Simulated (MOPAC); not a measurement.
**AM1 run of B2NH4 (SMILES B[N]B)**

What is the vertical ionisation energy of B2NH4 at AM1? 

The results are computed with MOPAC 23.2.5.

10 further runs of the same task are left out: 10 set aside as unsound or not needed.

## Step 1: Starting point

B2NH4 has 7 atoms, charge 0, and is taken as a doublet. SMILES: `B[N]B`. Geometry: optimised at AM1.

Bond lengths: B1–N2 1.306 Å, N2–B3 1.306 Å, B1–H4 1.202 Å, B1–H5 1.202 Å, B3–H6 1.202 Å, B3–H7 1.202 Å. Angles: B1–N2–B3 179.9°, N2–B1–H4 119.8°, N2–B1–H5 119.9°, N2–B3–H6 119.9°, N2–B3–H7 119.8°, H4–B1–H5 120.3°, H6–B3–H7 120.3°.

## Step 2: Vibrational wavenumbers at AM1

Contents of mol.mop:

```
am1 uhf thermo(200,600,200) force aux(precision=6) threads=1
B2H4N

B -1.067316 1 0.212657 1 -0.717471 1
N 0.008905 1 0.001539 1 -0.007602 1
B 1.084988 1 -0.212452 1 0.701636 1
H -1.353160 1 -0.541160 1 -1.608649 1
H -1.766947 1 1.159495 1 -0.476324 1
H 1.373659 1 0.540521 1 1.592669 1
H 1.781495 1 -1.161480 1 0.459878 1
```

Started as:

```bash
$ mopac mol.mop
```

mol.out:

```text
MOPAC v23.2.5
AM1 CALCULATION RESULTS
[...]
           Empirical Formula: H4 N B2  =     7 atoms
      MOLECULAR POINT GROUP   :   D2h
[...]
 DIPOLE           X         Y         Z       TOTAL
 POINT-CHG.     0.000     0.001    -0.000     0.002
 HYBRID        -0.000    -0.000     0.000     0.000
 SUM            0.000     0.001    -0.000     0.001
          GRADIENT NORM =   0.07714
[...]
          ZERO POINT ENERGY      31.446 KCAL/MOL
[...]
 FREQUENCY           121.38         B 1 -- N 2         +22.8% (344.5%)      0.0%
[...]
 FREQUENCY           201.55         N 2 -- B 3         +46.3% (158.0%)      0.0%
[...]
 FREQUENCY          3143.88         B 1 -- H 4         +24.8% ( 49.7%)     95.4%
[...]
 FREQUENCY          3144.29         B 3 -- H 7         +24.9% ( 49.6%)     95.7%
[...]
 FREQUENCY          3202.47         B 1 -- H 4         +24.7% ( 50.8%)     97.8%
[...]
 FREQUENCY          3204.51         B 3 -- H 6         +24.7% ( 50.8%)     97.6%
[...]
   TEMP. (K)   PARTITION FUNCTION   H.O.F.    ENTHALPY  HEAT CAPACITY ENTROPY
                                   KCAL/MOL   CAL/MOLE    CAL/K/MOL  CAL/K/MOL
 298.00  VIB.     0.4609D+01                  1180.8059     8.1913     6.9988
         ROT.     0.2144D+04                   888.2803     2.9808    18.2231
         INT.     0.9879D+04                  2069.0862    11.1721    25.2218
         TRA.     0.2414D+27                  1480.4672     4.9680    36.9589
         TOT.                        6.957    3549.5534    16.1401    62.1807
 200.00  VIB.     0.2409D+01                   520.5063     5.3480     4.3496
         ROT.     0.1179D+04                   596.1613     2.9808    17.0344
[...]
           FORCE CONSTANT IN CARTESIAN COORDINATES (Millidynes/A)
    ATOM   CHEMICAL       X               Y               Z
   NUMBER   SYMBOL  FORCE CONSTANT  FORCE CONSTANT  FORCE CONSTANT
      1       B       10.079310        7.045248        2.993361
      2       N       13.841974        0.889521        0.582553
      3       B       10.079310        7.045248        2.993361
      4       H        1.792420        3.479991        0.974945
      5       H        1.783389        3.489007        0.974960
      6       H        1.792420        3.479991        0.974945
      7       H        1.783389        3.489007        0.974960
[...]
 * JOB ENDED NORMALLY *
[...]
```

It took 0.12 s on 1 thread of Arm Neoverse N1, shared host.

## Step 3: The singlet cation: the energy at AM1

Contents of b2h4n.mop:

```
CHARGE=1 1SCF DISP SINGLET AM1 AUX(PRECISION=6) T=10M THREADS=1
energy of B2H4N

B     -1.067316 +1     0.212657 +1    -0.717471 +1
N      0.008905 +1     0.001539 +1    -0.007602 +1
B      1.084988 +1    -0.212452 +1     0.701636 +1
H     -1.353160 +1    -0.541160 +1    -1.608649 +1
H     -1.766947 +1     1.159495 +1    -0.476324 +1
H      1.373659 +1     0.540521 +1     1.592669 +1
H      1.781495 +1    -1.161480 +1     0.459878 +1
```

Started as:

```bash
$ mopac b2h4n.mop
```

b2h4n.out:

```text
MOPAC v23.2.5
AM1 CALCULATION RESULTS
[...]
           Empirical Formula: H4 N B2  =     7 atoms
      MOLECULAR POINT GROUP   :   D2h
[...]
     SCF FIELD WAS ACHIEVED
[...]
                              SUM =        210.37799 KCAL/MOL = FINAL HEAT OF FORMATION
          TOTAL ENERGY            =       -392.01172 EV
          ELECTRONIC ENERGY       =       -998.54804 EV
          CORE-CORE REPULSION     =        606.53633 EV
          COSMO AREA              =         90.72 SQUARE ANGSTROMS
          COSMO VOLUME            =         70.90 CUBIC ANGSTROMS
          IONIZATION POTENTIAL    =         17.019995 EV
          HOMO LUMO ENERGIES (EV) =        -17.020 -8.204
          NO. OF FILLED LEVELS    =          7
          MOLECULAR WEIGHT        =         39.6583         POINT GROUP:  D2h
[...]
                             CARTESIAN COORDINATES
   1    B       -1.067316000     0.212657000    -0.717471000
   2    N        0.008905000     0.001539000    -0.007602000
   3    B        1.084988000    -0.212452000     0.701636000
   4    H       -1.353160000    -0.541160000    -1.608649000
   5    H       -1.766947000     1.159495000    -0.476324000
   6    H        1.373659000     0.540521000     1.592669000
   7    H        1.781495000    -1.161480000     0.459878000
           Empirical Formula: H4 N B2  =     7 atoms
      MOLECULAR POINT GROUP   :   D2h
[...]
              NET ATOMIC CHARGES AND DIPOLE CONTRIBUTIONS
  ATOM NO.   TYPE          CHARGE      No. of ELECS.   s-Pop       p-Pop
    1          B           0.152907        2.8471     1.23705     1.61005
    2          N          -0.098304        5.0983     1.55349     3.54482
    3          B           0.152930        2.8471     1.23708     1.60999
    4          H           0.198233        0.8018     0.80177
    5          H           0.198006        0.8020     0.80199
    6          H           0.197998        0.8020     0.80200
    7          H           0.198230        0.8018     0.80177
 DIPOLE           X         Y         Z       TOTAL
 POINT-CHG.     0.000    -0.008    -0.003     0.008
 HYBRID        -0.000     0.002     0.001     0.002
 SUM           -0.000    -0.006    -0.002     0.006
[...]
 * JOB ENDED NORMALLY *
[...]
```

It took 0.04 s on 1 thread of Arm Neoverse N1, shared host.

## Step 4: Outcome

Level: AM1.

```
                                          quantity           value
                     run 2, AM1: heat of formation    7.0 kcal/mol
            run 2, AM1: lowest harmonic wavenumber        121 cm⁻¹
           run 2, AM1: highest harmonic wavenumber       3205 cm⁻¹
                     run 2, AM1: zero-point energy    131.6 kJ/mol
                      singlet cation: total energy    -14.40616 Eh
                       singlet cation: HOMO energy       -17.02 eV
                       singlet cation: LUMO energy        -8.20 eV
                     singlet cation: HOMO–LUMO gap         8.82 eV
                 singlet cation: heat of formation  210.4 kcal/mol
vertical ionisation energy (to the singlet cation)        8.821 eV
```

What this shows: The vertical ionisation energy comes to 8.82 eV (203 kcal/mol). Only the singlet of the ionised species was computed; a triplet could lie lower. All 15 modes (run 2, AM1) are real, so the shape is a minimum at this level.
